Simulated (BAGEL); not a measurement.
# C3HF3 (SMILES C#CC(F)(F)F) at HF/STO-3G (density fitting with cc-pvqz-jkfit)

What is the energy change on altering one bond length of C3HF3 at HF/STO-3G (density fitting with cc-pvqz-jkfit)? 

The calculation is run with BAGEL 1.2.2.

6 further runs of the same task are left out: 6 that didn't finish. Runs told in other sessions of the task aren't counted.

## Step 1: The system as given

C3HF3: 7 atoms, total charge 0, spin state singlet. SMILES: `C#CC(F)(F)F`. The coordinates come from a PBE0-D4/def2-TZVP relaxation.

Bond lengths: C1–C2 1.195 Å, C2–C3 1.461 Å, C3–F4 1.335 Å, C3–F5 1.335 Å, C3–F6 1.335 Å, C1–H7 1.066 Å. Angles: C1–C2–C3 180.0°, C2–C3–F4 111.2°, C2–C3–F5 111.2°, C2–C3–F6 111.2°, F4–C3–F5 107.7°, F4–C3–F6 107.7°, F5–C3–F6 107.7°, C2–C1–H7 180.0°.

## Step 2: A single-point energy at HF/STO-3G (density fitting with cc-pvqz-jkfit)

Contents of input.json:

```json
{ "bagel" : [

{
  "title" : "molecule",
  "basis" : "sto-3g",
  "df_basis" : "cc-pvqz-jkfit",
  "angstrom" : true,
  "geometry" : [
    { "atom" : "C", "xyz" : [       1.240120,      -1.224310,       0.056870 ] },
    { "atom" : "C", "xyz" : [       0.389860,      -0.384860,       0.017830 ] },
    { "atom" : "C", "xyz" : [      -0.649470,       0.641190,      -0.029790 ] },
    { "atom" : "F", "xyz" : [      -1.829820,       0.117340,      -0.368360 ] },
    { "atom" : "F", "xyz" : [      -0.353670,       1.586810,      -0.924540 ] },
    { "atom" : "F", "xyz" : [      -0.794980,       1.236310,       1.156350 ] },
    { "atom" : "H", "xyz" : [       1.997970,      -1.972480,       0.091640 ] }
  ]
},

{ "title" : "hf" },

{ "title" : "print", "file" : "orbitals.molden", "orbitals" : true }

]}
```

Command:

```
$ BAGEL_NUM_THREADS=1 BAGEL input.json > input.out
```

What it wrote:

```text
* using 1 threads per process

  ===============================================================
  ===============================================================

  *** Geometry ***

  { "atom" : "C", "xyz" : [      2.343487,     -2.313611,      0.107469 ] },
  { "atom" : "C", "xyz" : [      0.736729,     -0.727280,      0.033694 ] },
  { "atom" : "C", "xyz" : [     -1.227320,      1.211673,     -0.056295 ] },
  { "atom" : "F", "xyz" : [     -3.457859,      0.221740,     -0.696100 ] },
  { "atom" : "F", "xyz" : [     -0.668339,      2.998636,     -1.747127 ] },
  { "atom" : "F", "xyz" : [     -1.502294,      2.336287,      2.185185 ] },
  { "atom" : "H", "xyz" : [      3.775616,     -3.727447,      0.173175 ] },

  Number of auxiliary basis functions:      687

  Since a DF basis is specified, we compute 2- and 3-index integrals:
    o Being stored without compression. Storage requirement is 0.005 GB

  Number of basis functions:       31
  Number of electrons      :       46

    * METHOD: MOLECULE                             0.41

  *** RHF ***

  === Nuclear Repulsion ===
   231.0214861745

      * DIIS with orbital gradients will be used.

  === RHF iteration (sto-3g) ===
      0       -406.61284449          0.02633570           0.04
      1       -406.79149392          0.00921221           0.04
      2       -406.80895889          0.00324275           0.04
      3       -406.81155008          0.00092416           0.04
      4       -406.81198347          0.00009654           0.04
      5       -406.81198909          0.00001224           0.03
      6       -406.81198917          0.00000114           0.03
      7       -406.81198917          0.00000032           0.03
      8       -406.81198917          0.00000005           0.03
      9       -406.81198917          0.00000002           0.04
     10       -406.81198917          0.00000001           0.04
    * SCF iteration converged.

    * Permanent dipole moment:
           (   -0.446607,     0.440906,    -0.020481) a.u.

    * METHOD: HF                                   0.48

    * METHOD: PRINT                                0.00

  ===============================================================
```

Wall time 1 s (1 thread of Arm Neoverse V1, shared host); peak memory 0.08 GiB.

## Step 3: The distorted shape at the same level

Contents of calc.json:

```json
{ "bagel" : [

{
  "title" : "molecule",
  "basis" : "sto-3g",
  "df_basis" : "cc-pvqz-jkfit",
  "angstrom" : true,
  "geometry" : [
    { "atom" : "C", "xyz" : [       1.283771,      -1.402836,      -0.298953 ] },
    { "atom" : "C", "xyz" : [       0.433511,      -0.563386,      -0.337993 ] },
    { "atom" : "C", "xyz" : [      -0.605819,       0.462664,      -0.385613 ] },
    { "atom" : "F", "xyz" : [      -1.786169,      -0.061186,      -0.724183 ] },
    { "atom" : "F", "xyz" : [      -0.310019,       1.408284,      -1.280363 ] },
    { "atom" : "F", "xyz" : [      -0.794980,       1.236310,       1.156350 ] },
    { "atom" : "H", "xyz" : [       2.041621,      -2.151006,      -0.264183 ] }
  ]
},

{
  "title" : "hf"
},

{
  "title" : "print",
  "file" : "orbitals.molden",
  "orbitals" : true
}

]}
```

Command:

```
$ BAGEL_NUM_THREADS=1 BAGEL calc.json > calc.out
```

What it wrote:

```text
* using 1 threads per process

  ===============================================================
  ===============================================================

  *** Geometry ***

  { "atom" : "C", "xyz" : [      2.425976,     -2.650976,     -0.564939 ] },
  { "atom" : "C", "xyz" : [      0.819217,     -1.064645,     -0.638714 ] },
  { "atom" : "C", "xyz" : [     -1.144832,      0.874308,     -0.728703 ] },
  { "atom" : "F", "xyz" : [     -3.375370,     -0.115625,     -1.368508 ] },
  { "atom" : "F", "xyz" : [     -0.585851,      2.661271,     -2.419535 ] },
  { "atom" : "F", "xyz" : [     -1.502294,      2.336287,      2.185185 ] },
  { "atom" : "H", "xyz" : [      3.858105,     -4.064812,     -0.499234 ] },

  Number of auxiliary basis functions:      687

  Since a DF basis is specified, we compute 2- and 3-index integrals:
    o Being stored without compression. Storage requirement is 0.005 GB

  Number of basis functions:       31
  Number of electrons      :       46

    * METHOD: MOLECULE                             0.42

  *** RHF ***

  === Nuclear Repulsion ===
   218.4591567368

      * DIIS with orbital gradients will be used.

  === RHF iteration (sto-3g) ===
      0       -406.44693140          0.03007863           0.04
      1       -406.68941954          0.01496297           0.04
      2       -406.73736370          0.00335878           0.04
      3       -406.74024021          0.00126045           0.04
      4       -406.74084187          0.00016668           0.04
      5       -406.74085558          0.00004335           0.04
      6       -406.74085674          0.00001072           0.04
      7       -406.74085682          0.00000487           0.04
      8       -406.74085684          0.00000230           0.04
      9       -406.74085685          0.00000094           0.04
     10       -406.74085685          0.00000047           0.04
     11       -406.74085685          0.00000012           0.04
     12       -406.74085685          0.00000004           0.04
     13       -406.74085685          0.00000002           0.04
     14       -406.74085685          0.00000001           0.04
    * SCF iteration converged.

    * Permanent dipole moment:
           (   -0.463959,     0.523867,     0.152656) a.u.

    * METHOD: HF                                   0.64

    * METHOD: PRINT                                0.00

  ===============================================================
```

It took 1.2 s on 1 thread of Arm Neoverse V1, shared host; peak memory 0.08 GiB.

## Step 4: What came out

Level: HF/STO-3G (density fitting with cc-pvqz-jkfit).

| quantity | value |
| --- | --- |
| first shape: total energy | -406.81199 Eh |
| first shape: dipole moment | 1.60 D |
| first shape: HOMO energy | -10.26 eV |
| first shape: LUMO energy | 9.12 eV |
| first shape: HOMO–LUMO gap | 19.38 eV |
| distorted shape: total energy | -406.74086 Eh |
| distorted shape: dipole moment | 1.82 D |
| distorted shape: HOMO energy | -9.82 eV |
| distorted shape: LUMO energy | 6.96 eV |
| distorted shape: HOMO–LUMO gap | 16.79 eV |
| energy change with the C3–F6 bond stretched from 1.335 to 1.735 Å | 1.936 eV |

With the C3–F6 bond stretched from 1.335 to 1.735 Å the energy rises by 1.94 eV (45 kcal/mol). The first shape isn't relaxed at this level, so the change isn't measured from a minimum. The minimal basis adds a large error of its own.
